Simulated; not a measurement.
Born–Oppenheimer molecular dynamics of AlH3NO (6 atoms, charge 0, multiplicity 2). It starts from a relaxed structure.

All numbers below come from an electronic-structure code, UKS LDA/def2-SVP.

- ensemble: NVE (Milne-controlled integrator)
- time step: 0.5 fs
- steps asked: 150
- starting velocities drawn for: 400 K
- seed: 843718

Frames 5 fs apart, positions in Å, forces in eV/Å.

Velocities at 15 fs (Å/ps):

```
N 1.90 -0.87 0.95
Al -0.65 -0.36 -0.74
O -0.96 0.36 0.00
H -7.99 -12.87 8.19
H 9.35 14.65 0.08
H 4.81 14.29 -1.57
```

```xyz
6
Properties=species:S:1:pos:R:3:forces:R:3 time_fs=15 energy_less_start_eV=0.157 T=96
N -0.689 0.254 -0.610 0.00 0.18 0.75
Al 0.499 -0.163 0.728 -0.30 -0.51 -1.70
O 1.269 -1.577 0.140 0.01 0.14 0.30
H -1.136 1.170 -0.762 0.24 -0.02 -0.07
H -0.852 -0.350 -1.420 -0.01 -0.22 0.01
H 0.877 0.940 1.726 0.06 0.43 0.72
6
Properties=species:S:1:pos:R:3:forces:R:3 time_fs=20 energy_less_start_eV=0.159 T=92
N -0.679 0.250 -0.597 -0.34 -0.04 0.01
Al 0.495 -0.165 0.718 0.17 0.55 -0.44
O 1.264 -1.574 0.142 0.17 -0.06 0.24
H -1.165 1.146 -0.730 0.22 0.13 -0.04
H -0.810 -0.329 -1.445 0.05 -0.03 0.40
H 0.895 1.024 1.770 -0.26 -0.55 -0.16
6
Properties=species:S:1:pos:R:3:forces:R:3 time_fs=25 energy_less_start_eV=0.135 T=139
N -0.674 0.247 -0.582 -0.42 0.34 0.23
Al 0.492 -0.164 0.704 0.36 0.59 0.16
O 1.263 -1.573 0.148 0.28 -0.23 0.14
H -1.142 1.151 -0.711 0.14 0.11 -0.14
H -0.766 -0.336 -1.413 -0.14 -0.27 -0.20
H 0.861 0.999 1.798 -0.21 -0.54 -0.19
6
Properties=species:S:1:pos:R:3:forces:R:3 time_fs=30 energy_less_start_eV=0.109 T=189
N -0.676 0.249 -0.565 -0.62 0.07 -0.63
Al 0.492 -0.158 0.691 0.31 -0.41 -0.17
O 1.265 -1.575 0.156 0.28 -0.23 0.06
H -1.085 1.179 -0.727 0.11 -0.12 -0.23
H -0.749 -0.378 -1.388 -0.19 0.31 0.29
H 0.781 0.867 1.801 0.11 0.38 0.68
6
Properties=species:S:1:pos:R:3:forces:R:3 time_fs=35 energy_less_start_eV=0.054 T=296
N -0.688 0.253 -0.556 -0.46 0.44 -0.20
Al 0.496 -0.154 0.676 0.44 -0.13 0.65
O 1.271 -1.580 0.164 0.23 -0.14 0.00
H -1.009 1.196 -0.794 -0.02 0.09 -0.16
H -0.778 -0.388 -1.341 -0.22 -0.24 -0.38
H 0.717 0.792 1.930 0.04 -0.02 0.08
6
Properties=species:S:1:pos:R:3:forces:R:3 time_fs=40 energy_less_start_eV=0.066 T=273
N -0.709 0.263 -0.554 -0.49 0.22 -1.06
Al 0.503 -0.152 0.668 0.33 0.12 1.29
O 1.280 -1.587 0.173 0.11 0.06 -0.01
H -0.928 1.215 -0.896 0.06 -0.26 0.12
H -0.853 -0.415 -1.331 -0.01 0.27 0.39
H 0.664 0.717 2.079 -0.01 -0.41 -0.74
6
Properties=species:S:1:pos:R:3:forces:R:3 time_fs=45 energy_less_start_eV=0.039 T=324
N -0.737 0.277 -0.565 0.29 0.22 0.22
Al 0.512 -0.150 0.670 -0.21 -0.50 0.13
O 1.292 -1.593 0.181 -0.02 0.27 -0.03
H -0.844 1.206 -0.981 -0.06 0.23 -0.03
H -0.940 -0.419 -1.281 -0.11 -0.37 -0.27
H 0.614 0.565 2.082 0.11 0.15 -0.03
6
Properties=species:S:1:pos:R:3:forces:R:3 time_fs=50 energy_less_start_eV=0.105 T=196
N -0.761 0.294 -0.577 0.47 -0.08 -0.14
Al 0.520 -0.152 0.673 -0.61 -0.87 -0.88
O 1.303 -1.595 0.190 -0.09 0.37 -0.08
H -0.766 1.212 -1.063 -0.08 -0.40 0.13
H -1.040 -0.459 -1.244 0.16 0.44 0.32
H 0.588 0.446 2.084 0.15 0.54 0.65
6
Properties=species:S:1:pos:R:3:forces:R:3 time_fs=55 energy_less_start_eV=0.126 T=156
N -0.776 0.310 -0.587 0.97 -0.10 1.04
Al 0.522 -0.160 0.670 -0.80 -0.14 0.23
O 1.313 -1.592 0.197 -0.05 0.25 -0.16
H -0.711 1.171 -1.131 -0.06 0.27 -0.21
H -1.120 -0.447 -1.176 -0.13 -0.31 -0.31
H 0.596 0.433 2.191 0.06 0.04 -0.59
6
Properties=species:S:1:pos:R:3:forces:R:3 time_fs=60 energy_less_start_eV=0.131 T=147
N -0.776 0.324 -0.584 0.53 -0.22 -0.14
Al 0.518 -0.171 0.668 -0.76 0.16 0.36
O 1.322 -1.585 0.201 0.00 0.06 -0.24
H -0.672 1.143 -1.220 -0.06 -0.38 0.36
H -1.204 -0.454 -1.135 0.27 0.38 0.29
H 0.620 0.440 2.186 0.02 0.00 -0.64
6
Properties=species:S:1:pos:R:3:forces:R:3 time_fs=65 energy_less_start_eV=0.113 T=182
N -0.765 0.334 -0.579 0.62 -0.31 0.69
Al 0.507 -0.180 0.668 -0.65 -0.11 -0.67
O 1.331 -1.577 0.202 0.00 -0.10 -0.29
H -0.641 1.080 -1.261 0.12 0.45 -0.19
H -1.254 -0.422 -1.061 -0.20 -0.41 -0.15
H 0.652 0.459 2.059 0.10 0.48 0.61
6
Properties=species:S:1:pos:R:3:forces:R:3 time_fs=70 energy_less_start_eV=0.079 T=247
N -0.747 0.339 -0.568 -0.11 -0.29 -0.61
Al 0.490 -0.189 0.664 -0.08 0.28 0.17
O 1.340 -1.571 0.199 -0.06 -0.16 -0.24
H -0.592 1.063 -1.302 -0.05 -0.35 0.46
H -1.314 -0.427 -0.993 0.29 0.40 0.14
H 0.703 0.571 2.033 0.02 0.12 0.09
```

Of the whole run (75 fs, mean temperature of the second half 218 K): The conserved energy stayed within 0.0032 meV per atom of its start (net change -0.00033 meV per atom), so the integration is sound. Over the second half the temperature averaged 0.54 of the 400 K drawn at the start: a run that starts near a minimum puts about half its kinetic energy into the potential. A run of 0.075 ps of so small a system gives no equilibrium averages.

The run took 4.5 min on 1 thread of Arm Neoverse N1, with other jobs on the host, peak memory 0.12 GiB.
